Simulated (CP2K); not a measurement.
# C4H5 (SMILES [H]/[C]=C/C=C): AM1, part 2 of 2

CP2K 2026.2. Earlier steps stand in the parts before.

## Step 3: The singlet cation

The input, run.inp:

```
&GLOBAL
   PROJECT_NAME run
   RUN_TYPE ENERGY_FORCE
   PRINT_LEVEL MEDIUM
&END

&FORCE_EVAL
   METHOD QS
   &DFT
      CHARGE 1
      &QS
         METHOD AM1
         EPS_DEFAULT 1.0E-10
         &SE
            &COULOMB
               CUTOFF [angstrom] 50
               RC_RANGE [angstrom] 0
            &END
            &EXCHANGE
               CUTOFF [angstrom] 50
               RC_RANGE [angstrom] 0
            &END
         &END
      &END
      &POISSON
         PERIODIC NONE
         POISSON_SOLVER ANALYTIC
      &END
      &SCF
         SCF_GUESS ATOMIC
         EPS_SCF 1.0E-06
         MAX_SCF 80
         &DIAGONALIZATION
            ALGORITHM STANDARD
         &END
         &MIXING
            METHOD DIRECT_P_MIXING
            ALPHA 0.4
         &END
      &END
      &PRINT
         &MOMENTS
            PERIODIC F
            REFERENCE COM
            MAX_MOMENT 1
         &END
         &MO ON
            ENERGIES T
            OCCUPATION_NUMBERS T
            NDIGITS 6
            &EACH
               QS_SCF 0
            &END
            ADD_LAST NUMERIC
         &END
         &HIRSHFELD OFF
         &END
      &END
   &END
   &SUBSYS
      &CELL
         ABC 17.7 20.1 20.1
         PERIODIC NONE
      &END
      &COORD
         C      9.211525    11.214250     8.603165
         C      8.792165    10.754070     9.743785
         C      9.072225     9.424410    10.263005
         C      8.624325     8.986050    11.432905
         H      9.151055    12.103660     8.022265
         H      8.175855    11.368140    10.414965
         H      9.680785     8.790980     9.633055
         H      8.847105     7.996340    11.791225
         H      8.019215     9.603580    12.077735
      &END
   &END
   &PRINT
      &FORCES ON
      &END
   &END
&END
```

On the command line:

```sh
$ OMP_NUM_THREADS=1 cp2k.psmp -i run.inp -o run.out
```

The log of the run:

```text
CP2K| version string:                                       CP2K version 2026.2
 CP2K| Input file name                                                   run.inp

 GLOBAL| Basis set file name                                           BASIS_SET
 GLOBAL| Potential file name                                           POTENTIAL
 GLOBAL| Coordinate file name                                      __STD_INPUT__
 GLOBAL| Method name                                                        CP2K
 GLOBAL| Project name                                                        run
 GLOBAL| Run type                                                   ENERGY_FORCE
 GLOBAL| FFT library                                                       FFTW3
 GLOBAL| Diagonalization library                                       ScaLAPACK
 GLOBAL| Global print level                                               MEDIUM
 GLOBAL| Total number of message passing processes                             1
 GLOBAL| Number of threads for this process                                    1
 GLOBAL| CPU model name                                                  UNKNOWN

 CELL| Volume [angstrom^3]:                                          7150.977000
 CELL| Vector a [angstrom]:      17.700     0.000     0.000   |a| =    17.700000
 CELL| Vector b [angstrom]:       0.000    20.100     0.000   |b| =    20.100000
 CELL| Vector c [angstrom]:       0.000     0.000    20.100   |c| =    20.100000
 CELL| Angle (b,c), alpha [degree]:                                    90.000000
 CELL| Angle (a,c), beta  [degree]:                                    90.000000
 CELL| Angle (a,b), gamma [degree]:                                    90.000000
 CELL| Numerically orthorhombic:                                             YES
 CELL| Periodicity                                                          NONE

 GENERATE|  Preliminary Number of Bonds generated:                             0
 GENERATE|  Achieved consistency in connectivity generation.

                                   2008 - 2015

 SEMIEMPIRICAL|                             Coulomb Integral cutoff/taper values
 SEMIEMPIRICAL| Cutoff [a.u.]                                             94.486
 SEMIEMPIRICAL| Taper  [a.u.]                                             94.486
 SEMIEMPIRICAL| Range  [a.u.]                                              0.000

 SEMIEMPIRICAL|                            Exchange Integral cutoff/taper values
 SEMIEMPIRICAL| Cutoff [a.u.]                                             94.486
 SEMIEMPIRICAL| Taper  [a.u.]                                             94.486
 SEMIEMPIRICAL| Range  [a.u.]                                              0.000

 ATOMIC KIND INFORMATION

  1. Atomic kind: C                                     Number of atoms:       4

     Orbital Basis Set                                             Carbon_STO-6G

       Number of orbital shell sets:                                           2
       Number of orbital shells:                                               2
       Number of primitive Cartesian functions:                               12
       Number of Cartesian basis functions:                                    4
       Number of spherical basis functions:                                    4
       Norm type:                                                              2

     AE Potential information for                                         Carbon
       Gaussian exponent of the core charge distribution:               3.373250
       Electronic configuration (s p d ...):                       2   2   0   0

  2. Atomic kind: H                                     Number of atoms:       5

     Orbital Basis Set                                           Hydrogen_STO-6G

       Number of orbital shell sets:                                           1
       Number of orbital shells:                                               1
       Number of primitive Cartesian functions:                                6
       Number of Cartesian basis functions:                                    1
       Number of spherical basis functions:                                    1
       Norm type:                                                              2

     AE Potential information for                                       Hydrogen
       Gaussian exponent of the core charge distribution:              12.500000
       Electronic configuration (s p d ...):                       1   0   0   0

 MOLECULE KIND INFORMATION

 All atoms are their own molecule, skipping detailed information

 TOTAL NUMBERS AND MAXIMUM NUMBERS

  Total number of            - Atomic kinds:                                   2
                             - Atoms:                                          9
                             - Shell sets:                                    13
                             - Shells:                                        13
                             - Primitive Cartesian functions:                 78
                             - Cartesian basis functions:                     21
                             - Spherical basis functions:                     21

  Maximum angular momentum of the orbital basis functions:                     1

 MODULE QUICKSTEP: ATOMIC COORDINATES IN ANGSTROM

   Atom Kind Element         X             Y             Z       Z(eff)     Mass
      1    1 C     6      9.211525     11.214250      8.603165   4.0000  12.0107
      2    1 C     6      8.792165     10.754070      9.743785   4.0000  12.0107
      3    1 C     6      9.072225      9.424410     10.263005   4.0000  12.0107
      4    1 C     6      8.624325      8.986050     11.432905   4.0000  12.0107
      5    2 H     1      9.151055     12.103660      8.022265   1.0000   1.0079
      6    2 H     1      8.175855     11.368140     10.414965   1.0000   1.0079
      7    2 H     1      9.680785      8.790980      9.633055   1.0000   1.0079
      8    2 H     1      8.847105      7.996340     11.791225   1.0000   1.0079
      9    2 H     1      8.019215      9.603580     12.077735   1.0000   1.0079

 SCF PARAMETERS         Density guess:                                    ATOMIC
                        --------------------------------------------------------
                        max_scf:                                              80
                        max_scf_history:                                       0
                        max_diis:                                              4
                        --------------------------------------------------------
                        eps_scf:                                        1.00E-06
                        eps_scf_history:                                0.00E+00
                        eps_diis:                                       1.00E-01
                        eps_eigval:                                     1.00E-05
                        --------------------------------------------------------
                        level_shift [a.u.]:                             0.000000
                        --------------------------------------------------------
                        Mixing method:                           DIRECT_P_MIXING
                        --------------------------------------------------------
                        No outer SCF

 PW_GRID| Information for grid number                                          1
 PW_GRID| Cutoff [a.u.]                                                      1.0
 PW_GRID| spherical cutoff:                                                   NO
 PW_GRID|   Bounds   1             -7       7                Points:          15
 PW_GRID|   Bounds   2             -9       8                Points:          18
 PW_GRID|   Bounds   3             -9       8                Points:          18
 PW_GRID| Volume element (a.u.^3)   9.929         Volume (a.u.^3)     48257.1854
 PW_GRID| Grid span                                                    FULLSPACE

 POISSON| Solver                                                        ANALYTIC
 POISSON| Periodicity                                                       NONE

 Extrapolation method: initial_guess

 Number of electrons:                                                         20
 Number of occupied orbitals:                                                 10
 Number of molecular orbitals:                                                10

 Number of orbital functions:                                                 21
 Number of independent orbital functions:                                     21

 SCF WAVEFUNCTION OPTIMIZATION

  Step     Update method      Time    Convergence         Total energy    Change
  ------------------------------------------------------------------------------
     1 P_Mix/Diag. 0.40E+00    0.0     0.70922984       -14.2434163914 -1.42E+01
     2 P_Mix/Diag. 0.40E+00    0.0     0.44643020       -16.4121426667 -2.17E+00
     3 P_Mix/Diag. 0.40E+00    0.0     0.26876206       -18.0224527796 -1.61E+00
     4 P_Mix/Diag. 0.40E+00    0.0     0.16415694       -19.1029028971 -1.08E+00
     5 P_Mix/Diag. 0.40E+00    0.0     0.10030838       -19.7932618919 -6.90E-01
     6 P_Mix/Diag. 0.40E+00    0.0     0.06140634       -20.2230539631 -4.30E-01
     7 DIIS/Diag.  0.29E-02    0.0     0.05996766       -20.4867543831 -2.64E-01
     8 DIIS/Diag.  0.85E-03    0.0     0.00589348       -20.8917553807 -4.05E-01
     9 DIIS/Diag.  0.11E-02    0.0     0.02416104       -20.8917315680  2.38E-05
    10 DIIS/Diag.  0.34E-02    0.0     0.01990334       -20.8915004700  2.31E-04
    11 DIIS/Diag.  0.44E-03    0.0     0.00230204       -20.8917583280 -2.58E-04
    12 DIIS/Diag.  0.42E-04    0.0     0.00015975       -20.8917630616 -4.73E-06
    13 DIIS/Diag.  0.92E-05    0.0     0.00003522       -20.8917630965 -3.49E-08
    14 DIIS/Diag.  0.26E-05    0.0     0.00000742       -20.8917630983 -1.82E-09
    15 DIIS/Diag.  0.15E-05    0.0     0.00000603       -20.8917630985 -1.46E-10
    16 DIIS/Diag.  0.71E-06    0.0     0.00000382       -20.8917630985 -4.48E-11
    17 DIIS/Diag.  0.28E-06    0.0     0.00000073       -20.8917630985 -9.26E-12

  *** SCF run converged in    17 steps ***

  Core-core repulsion energy [eV]:                           1181.50506293546778
  Core Hamiltonian energy [eV]:                              -856.87228502740402
  Two-electron integral energy [eV]:                        -1786.25312604517853
  Electronic energy [eV]:                                   -1749.99884804999328

  Total energy [eV]:                                         -568.49378511452551

  Atomic reference energy [eV]:                               581.18405764571514
  Heat of formation [kcal/mol]:                               292.64465989151500

 MO| EIGENVALUES AND OCCUPATION NUMBERS
 MO|
 MO|  Index      Eigenvalue [a.u.]        Eigenvalue [eV]             Occupation
 MO|      1              -1.565704             -42.604970               2.000000
 MO|      2              -1.373200             -37.366685               2.000000
 MO|      3              -1.066821             -29.029663               2.000000
 MO|      4              -0.944269             -25.694864               2.000000
 MO|      5              -0.835240             -22.728041               2.000000
 MO|      6              -0.765839             -20.839548               2.000000
 MO|      7              -0.712891             -19.398754               2.000000
 MO|      8              -0.691542             -18.817815               2.000000
 MO|      9              -0.641512             -17.456430               2.000000
 MO|     10              -0.566004             -15.401743               2.000000
 MO| Sum:                                                              20.000000
 MO| E(Fermi):           -0.566004 a.u.        -15.401743 eV

 POPULATION ANALYSIS

  # Atom   Element   Kind        Atomic population                    Net charge
       1      C         1                 3.743957                      0.256043
       2      C         1                 4.085075                     -0.085075
       3      C         1                 4.217732                     -0.217732
       4      C         1                 4.033669                     -0.033669
       5      H         2                 0.713770                      0.286230
       6      H         2                 0.688434                      0.311566
       7      H         2                 0.827844                      0.172156
       8      H         2                 0.826099                      0.173901
       9      H         2                 0.863421                      0.136579
 # Total charge                          20.000000                      1.000000

 SE_DIPOLE| Dipole type                                             non-periodic
 SE_DIPOLE| Moment [a.u.]           0.09641268      -1.35561507       0.87555323
 SE_DIPOLE| Moment [Debye]          0.24505656      -3.44562949       2.22543411
 SE_DIPOLE| Derivative [a.u.]       0.00000000       0.00000000       0.00000000

 ENERGY| Total FORCE_EVAL ( QS ) energy [hartree]            -20.891763098537925

 FORCES| Atomic forces [hartree/bohr]
 FORCES|   Atom     x               y               z               |f|
 FORCES|      1 -4.44551269E-02  3.75064228E-02  5.34560960E-02   7.89971156E-02
 FORCES|      2  3.60060098E-02 -5.07437056E-02 -2.70452264E-02   6.78439436E-02
 FORCES|      3 -1.63135201E-03  1.20796965E-02 -6.55757857E-03   1.38413227E-02
 FORCES|      4 -3.56971445E-03  6.63113587E-03  1.93742687E-03   7.77614603E-03
 FORCES|      5  2.09444799E-02 -2.40185935E-03 -3.71700896E-02   4.27323733E-02
 FORCES|      6 -1.11311536E-02  1.79397738E-02  6.60472884E-03   2.21214942E-02
 FORCES|      7  1.02219713E-02 -9.99081267E-03 -1.12819910E-02   1.82095677E-02
 FORCES|      8  4.07531642E-03 -1.87667756E-02  6.98587185E-03   2.04353243E-02
 FORCES|      9 -1.04604305E-02  7.74612429E-03  1.30707620E-02   1.84463511E-02
 FORCES| Sum    -2.60208521E-16 -9.02056208E-16 -6.80011603E-16
 FORCES| Total atomic force                                       1.15923667E-15

 MEMORY| Estimated peak process memory [MiB]                                 138

 -------------------------------------------------------------------------------
 ----                             MULTIGRID INFO                            ----
 -------------------------------------------------------------------------------
 total grid count     :           342              cutoff [a.u.]            1.00

 -------------------------------------------------------------------------------
 -                                                                             -
 -                                T I M I N G                                  -
 -                                                                             -
 -------------------------------------------------------------------------------
 SUBROUTINE                       CALLS  ASD         SELF TIME        TOTAL TIME
                                MAXIMUM       AVERAGE  MAXIMUM  AVERAGE  MAXIMUM
 CP2K                                 1  1.0    0.004    0.004    0.042    0.042
 qs_forces                            1  2.0    0.000    0.000    0.032    0.032
 qs_energies                          1  3.0    0.000    0.000    0.030    0.030
 scf_env_do_scf                       1  4.0    0.000    0.000    0.028    0.028
 scf_env_do_scf_inner_loop           17  5.0    0.001    0.001    0.028    0.028
 qs_scf_new_mos                      17  6.0    0.000    0.000    0.018    0.018
 calculate_dm_sparse                 17  7.0    0.000    0.000    0.010    0.010
 cp_dbcsr_plus_fm_fm_t               17  8.0    0.000    0.000    0.010    0.010
 dbcsr_multiply_generic              17  9.0    0.001    0.001    0.008    0.008
 rebuild_ks_matrix                   18  6.8    0.000    0.000    0.008    0.008
 build_se_fock_matrix                18  7.8    0.000    0.000    0.008    0.008
 qs_ks_update_qs_env                 17  6.0    0.000    0.000    0.007    0.007
 build_fock_matrix_coulomb           18  8.8    0.002    0.002    0.005    0.005
 qs_init_subsys                       1  2.0    0.001    0.001    0.005    0.005
 make_m2s                            34 10.0    0.000    0.000    0.003    0.003
 -------------------------------------------------------------------------------

 -------------------------------------------------------------------------------
```

It took 0.42 s on 1 thread of Arm Neoverse N1, shared host; peak memory 0.14 GiB.

## Step 4: Results

The summary covers parts 1 to 2.

At AM1:

```
                                                 quantity           value
                               doublet C4H5: total energy    -21.23429 Eh
                              doublet C4H5: dipole moment          0.80 D
         doublet C4H5: HOMO energy (highest over α and β)        -9.62 eV
          doublet C4H5: LUMO energy (lowest over α and β)         0.53 eV
  doublet C4H5: heat of formation at this unrelaxed shape   77.7 kcal/mol
                   doublet C4H5: largest force on an atom      1.987 eV/Å
                             singlet cation: total energy    -20.89176 Eh
                              singlet cation: HOMO energy       -15.40 eV
singlet cation: heat of formation at this unrelaxed shape  292.6 kcal/mol
                 singlet cation: largest force on an atom      4.062 eV/Å
       vertical ionisation energy (to the singlet cation)        9.321 eV
```

The vertical ionisation energy comes to 9.32 eV (899 kJ/mol). The largest force (doublet C4H5) is 1.99 eV/Å: the shape isn't a stationary point for this species at this level. Only the singlet of the ionised species was computed; a triplet could lie lower.
